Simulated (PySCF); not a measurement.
# C3H9N (propylamine) at 6 levels

Wanted: a comparison of 6 runs (B3LYP/def2-SVP, BHLYP/def2-SVP, CAM-B3LYP/def2-SVP, M06-L/def2-SVP, revPBE/def2-SVP, wB97X/def2-SVP) of C3H9N (propylamine). 

Program for the calculation: PySCF 2.14.0.

1 further run of the same task is left out (set aside as unsound or not needed).

## (1) Starting point

The species is C3H9N (13 atoms), meant as a singlet with charge 0. As SMILES, `CCCN`. The shape is that of a PBE0-D4/def2-TZVP optimisation. This is one conformer, not always the lowest.

Bond lengths: C1–C2 1.519 Å, C2–C3 1.526 Å, C3–N4 1.453 Å, C1–H5 1.092 Å, C1–H6 1.094 Å, C1–H7 1.093 Å, C2–H8 1.097 Å, C2–H9 1.096 Å, C3–H10 1.096 Å, C3–H11 1.095 Å, N4–H12 1.013 Å, N4–H13 1.012 Å. Some angles: C1–C2–C3 113.6°, C2–C3–N4 116.6°, C1–C2–H8 109.8°, C1–C2–H9 109.6°, C3–C2–H8 108.9°, C3–C2–H9 108.5°, C2–C1–H5 111.5°, C2–C1–H6 111.0°, C2–C1–H7 111.6°, C2–C3–H10 109.2°.

## (2) The energy at B3LYP/def2-SVP (run 1)

Contents of input.py:

```python
from pyscf import gto, dft

mol = gto.Mole()
mol.atom = '''
C     -1.377900     0.221800     0.509700
C     -0.298300    -0.788700     0.163000
C      1.099100    -0.182300     0.067600
N      1.304000     0.822500    -0.961500
H     -2.359000    -0.251500     0.588100
H     -1.167200     0.709300     1.466500
H     -1.456900     1.003200    -0.251000
H     -0.539700    -1.277600    -0.788900
H     -0.282600    -1.582700     0.918600
H      1.361700     0.270300     1.030600
H      1.826800    -0.983100    -0.098000
H      1.066200     0.451400    -1.873800
H      0.709100     1.626300    -0.805800
'''
mol.max_memory = 1860
mol.basis = 'def2-svp'
mol.verbose = 3
mol.charge = 0
mol.build()

mf = dft.RKS(mol)
mf.xc = 'b3lyp'
mf.conv_tol = 1e-10
mf.grids.level = 5
mf.kernel()
if not mf.converged:
    mf = mf.newton().run(mf.mo_coeff, mf.mo_occ)

etot = mf.e_tot
print('E(%s) = %.9f' % ('B3LYP', etot))
```

On the command line:

```bash
$ OMP_NUM_THREADS=1 python input.py
```

The log of the run:

```text
converged SCF energy = -174.35904669547
E(B3LYP) = -174.359046695
```

Wall time 25 s (1 thread of Intel Xeon at 2.70GHz, shared host); peak memory 0.52 GiB.

## (3) A single-point energy at BHLYP/def2-SVP (run 2)

Contents of run.py:

```python
from pyscf import gto, dft

mol = gto.Mole()
mol.atom = '''
C   -1.377900   0.221800   0.509700
C   -0.298300  -0.788700   0.163000
C    1.099100  -0.182300   0.067600
N    1.304000   0.822500  -0.961500
H   -2.359000  -0.251500   0.588100
H   -1.167200   0.709300   1.466500
H   -1.456900   1.003200  -0.251000
H   -0.539700  -1.277600  -0.788900
H   -0.282600  -1.582700   0.918600
H    1.361700   0.270300   1.030600
H    1.826800  -0.983100  -0.098000
H    1.066200   0.451400  -1.873800
H    0.709100   1.626300  -0.805800
'''
mol.spin = 0
mol.basis = 'def2-svp'
mol.verbose = 4
mol.charge = 0
mol.max_memory = 1860
mol.build()

mf = dft.RKS(mol)
mf.xc = 'bhandhlyp'
mf.conv_tol = 1e-10
mf.grids.level = 5
mf.kernel()
if not mf.converged:
    mf = mf.newton().run(mf.mo_coeff, mf.mo_occ)

energy = mf.e_tot
print(f'total energy: {energy:.8f} hartree')
```

On the command line:

```bash
$ OMP_NUM_THREADS=1 python run.py
```

The log of the run:

```text
PySCF version 2.14.0

[... 81 lines left out ...]
converged SCF energy = -174.241645206072
total energy: -174.24164521 hartree
```

It took 25 s on 1 thread of Intel Xeon at 2.70GHz, shared host; peak memory 0.52 GiB.

Runs 3 to 5 aren't shown in full; the table further down has their settings and results.

## (4) The energy at wB97X/def2-SVP (run 6)

Contents of calc.py:

```python
# CCCN
from pyscf import gto, dft

mol = gto.M(
    atom=[
    ('C', (-1.377900, 0.221800, 0.509700)),
    ('C', (-0.298300, -0.788700, 0.163000)),
    ('C', (1.099100, -0.182300, 0.067600)),
    ('N', (1.304000, 0.822500, -0.961500)),
    ('H', (-2.359000, -0.251500, 0.588100)),
    ('H', (-1.167200, 0.709300, 1.466500)),
    ('H', (-1.456900, 1.003200, -0.251000)),
    ('H', (-0.539700, -1.277600, -0.788900)),
    ('H', (-0.282600, -1.582700, 0.918600)),
    ('H', (1.361700, 0.270300, 1.030600)),
    ('H', (1.826800, -0.983100, -0.098000)),
    ('H', (1.066200, 0.451400, -1.873800)),
    ('H', (0.709100, 1.626300, -0.805800)),
],
    spin=0,
    basis='def2-svp',
    max_memory=1860,
    verbose=3,
)

mf = dft.RKS(mol)
mf.xc = 'wb97x'
mf.grids.level = 5
mf.conv_tol = 1e-10
mf.kernel()
if not mf.converged:
    mf = mf.newton().run(mf.mo_coeff, mf.mo_occ)

energy = mf.e_tot
print('E(%s) = %.9f' % ('WB97X', energy))
```

On the command line:

```bash
$ OMP_NUM_THREADS=1 python calc.py
```

The log of the run:

```text
converged SCF energy = -174.312257785661
E(WB97X) = -174.312257786
```

It took 39 s on 1 thread of Intel Xeon at 2.70GHz, shared host; peak memory 0.52 GiB.

## (5) All runs side by side

```csv
run,level,energy (Eh),dipole moment (D),HOMO energy (eV),LUMO energy (eV),wall time
1,B3LYP/def2-SVP,-174.359047,1.25,-6.24,1.34,25 s
2,BHLYP/def2-SVP,-174.241645,1.33,-8.00,2.38,25 s
3,CAM-B3LYP/def2-SVP,-174.252954,1.30,-7.95,2.55,38 s
4,M06-L/def2-SVP,-174.330414,1.29,-5.32,1.75,53 s
5,revPBE/def2-SVP,-174.298001,1.19,-4.92,0.92,33 s
6,wB97X/def2-SVP,-174.312258,1.33,-9.03,3.80,39 s
```

## (6) Summary of results

```
            quantity          value
 run 6: total energy  -174.31226 Eh
run 6: dipole moment         1.33 D
  run 6: HOMO energy       -9.03 eV
  run 6: LUMO energy        3.80 eV
run 6: HOMO–LUMO gap       12.83 eV
```

**Reading.** The dipole moment (its size) runs from 1.19 D (revPBE/def2-SVP) to 1.33 D (BHLYP/def2-SVP). The HOMO–LUMO gap runs from 5.84 eV (revPBE/def2-SVP) to 12.83 eV (wB97X/def2-SVP). Totals of different functionals can't be ranked against each other. All runs together took 3.6 min, the longest 53 s.
